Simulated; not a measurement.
in.yaml

```yaml
crystal:
  periodic: [false, false, false]
  atoms:
    - {symbol: Mg, position_ang: [0.000000, 0.000000, 0.000000]}
    - {symbol: H, position_ang: [3.647539, 0.028770, 0.012701]}
    - {symbol: H, position_ang: [-1.848674, 3.144494, -0.009677]}
    - {symbol: H, position_ang: [-1.798865, -3.173264, -0.003024]}
basis:
  gaussian: {orbitals: "6-31G*"}
total_charge: -1
magnetization: {spin_polarized: true, initial_magnetization: 0}
hamiltonian: {pseudopotentials: {relativity: scalar}}
correlation: {method: ccsd_t, electrons: valence}
output: {forces: true}
```

```sh
$ dft run in.yaml --threads 1 --pin off --events-out ev --progress --plain --max-ram 2393MiB
```

The program prints:

```
236 factors; integrals over basis functions are off by at most 4.7e-4 eV
mean field evaluation 1: about -5475.2659 eV, gradient 5.0e0 eV
mean field evaluation 2: about -5475.2650 eV, gradient 5.0e0 eV
mean field evaluation 4: about -5476.2480 eV, gradient 9.7e-1 eV
mean field evaluation 8: about -5476.2990 eV, gradient 3.7e-5 eV
mean field evaluation 16: about -5476.2990 eV, gradient 1.1e-5 eV
mean field evaluation 32: about -5479.2662 eV, gradient 2.2e-3 eV
mean field evaluation 64: about -5479.2500 eV, gradient 5.0e-2 eV
mean field evaluation 96: about -5475.2659 eV, gradient 5.0e0 eV
mean field evaluation 128: about -5478.0312 eV, gradient 2.5e-4 eV
mean field evaluation 160: about -5478.4836 eV, gradient 1.2e-6 eV
...
mean field -5479.26615126 eV, -201.3593170788 hartree, gradient 2.0e-6 eV, S^2 1.689227; 42 other end points of the search recorded, 0 dependent functions left out
determinant -5479.26615126 eV, -201.3593170788 hartree, with singles and doubles -5480.80584483 eV, -201.4158997740 hartree
determinant -5479.02913738 eV, -201.3506069792 hartree, with singles and doubles -5480.81094450 eV, -201.4160871833 hartree
determinant -5478.58860146 eV, -201.3344175829 hartree, with singles and doubles -5479.73160381 eV, -201.3764221446 hartree
determinant -5478.48358323 eV, -201.3305582340 hartree, with singles and doubles -5480.16713662 eV, -201.3924276802 hartree
determinant -5478.43875563 eV, -201.3289108502 hartree, with singles and doubles -5479.42247937 eV, -201.3650620308 hartree
determinant -5478.05133036 eV, -201.3146732341 hartree, with singles and doubles -5480.00603450 eV, -201.3865072862 hartree
determinant -5478.03124884 eV, -201.3139352520 hartree, with singles and doubles -5478.75678239 eV, -201.3405981182 hartree
determinant -5478.02942795 eV, -201.3138683353 hartree, with singles and doubles -5478.75495498 eV, -201.3405309620 hartree
determinant -5477.62969510 eV, -201.2991784243 hartree, with singles and doubles -5479.14565128 eV, -201.3548887861 hartree
determinant -5477.11458339 eV, -201.2802484179 hartree, with singles and doubles -5478.55454095 eV, -201.3331658823 hartree
determinant -5476.91727641 eV, -201.2729975201 hartree, with singles and doubles -5478.71510616 eV, -201.3390665449 hartree
determinant -5476.72196206 eV, -201.2658198503 hartree, with singles and doubles -5477.93184072 eV, -201.3102820707 hartree
determinant -5476.62867308 eV, -201.2623915433 hartree, with singles and doubles -5478.38575729 eV, -201.3269631973 hartree
determinant -5476.14872615 eV, -201.2447538190 hartree, with singles and doubles -5477.49150174 eV, -201.2940999117 hartree
determinant -5476.14368311 eV, -201.2445684908 hartree, with singles and doubles -5477.38349115 eV, -201.2901305959 hartree
determinant -5476.09655419 eV, -201.2428365350 hartree, with singles and doubles -5478.22196673 eV, -201.3209440051 hartree
determinant -5476.08393826 eV, -201.2423729081 hartree, with singles and doubles -5478.45722337 eV, -201.3295895273 hartree
determinant -5476.08393816 eV, -201.2423729042 hartree, with singles and doubles -5478.45728541 eV, -201.3295918071 hartree
determinant -5475.97825301 eV, -201.2384890467 hartree, with singles and doubles -5477.48544478 eV, -201.2938773225 hartree
determinant -5475.93560895 eV, -201.2369219063 hartree, with singles and doubles -5478.45871420 eV, -201.3296443141 hartree
determinant -5479.26615126 eV, -201.3593170788 hartree, with singles and doubles -5480.87785866 eV, -201.4185462332 hartree
determinant -5479.02913738 eV, -201.3506069792 hartree, with singles and doubles -5480.83909533 eV, -201.4171217072 hartree
determinant -5476.29904860 eV, -201.2502780674 hartree, with singles and doubles -5480.69543449 eV, -201.4118422687 hartree
1 core orbitals not correlated: weight in the atoms' cores, before any rotation towards them, 1.000 or more for the frozen orbitals, at most 0.000 for the correlated occupied ones
reference -5479.26615126 eV, -201.3593170788 hartree; 7, 7 occupied and 17, 17 virtual orbitals, 236 factors
second order -0.85571751 eV of doubles, -0.00000000 eV of singles
...
cycle   3  -1.61171180 eV  change   -2.5e-6 eV  update   2.9e-6
cycle   4  -1.61171376 eV  change   -2.0e-6 eV  update   1.9e-6
cycle   5  -1.61171358 eV  change    1.8e-7 eV  update   1.3e-6
cycle   6  -1.61171284 eV  change    7.4e-7 eV  update   9.6e-7
cycle   7  -1.61171214 eV  change    7.0e-7 eV  update   7.6e-7
cycle   8  -1.61171138 eV  change    7.6e-7 eV  update   6.2e-7
cycle   9  -1.61171046 eV  change    9.2e-7 eV  update   4.8e-7
cycle  10  -1.61170987 eV  change    5.9e-7 eV  update   3.5e-7
cycle  11  -1.61170949 eV  change    3.8e-7 eV  update   2.9e-7
cycle  12  -1.61170914 eV  change    3.5e-7 eV  update   2.3e-7
perturbative correction -0.07005581 eV, -0.0025745036 hartree
WARN: the results are in doubt because among natural orbitals full CI differs from the method by -0.145 eV
the calculation of the forces begins
WARN: the results are in doubt because the forces break the atoms' symmetry
Total energy: -5480.94791621 eV, -201.4211208007 hartree
Relativity: scalar
Atom 0 at     0.000000     0.000000     0.000000 Å, force     0.155945     0.275092     0.000262 eV/Å
Atom 1 at     3.647539     0.028770     0.012701 Å, force    -0.492821    -0.028301    -0.001691 eV/Å
Atom 2 at    -1.848674     3.144494    -0.009677 Å, force     0.228828    -0.437393     0.001247 eV/Å
Atom 3 at    -1.798865    -3.173264    -0.003024 Å, force     0.108049     0.190602     0.000182 eV/Å
Dipole moment:    -0.229813    -0.405399    -0.000386 e Å
In doubt: the forces break the atoms' symmetry
In doubt: among natural orbitals full CI differs from the method by -0.145 eV
```

The T1 diagnostic is 0.063.

Ran on 1 thread of Arm Neoverse V1, shared host: 5.5 s wall, 0.16 GiB peak host memory.
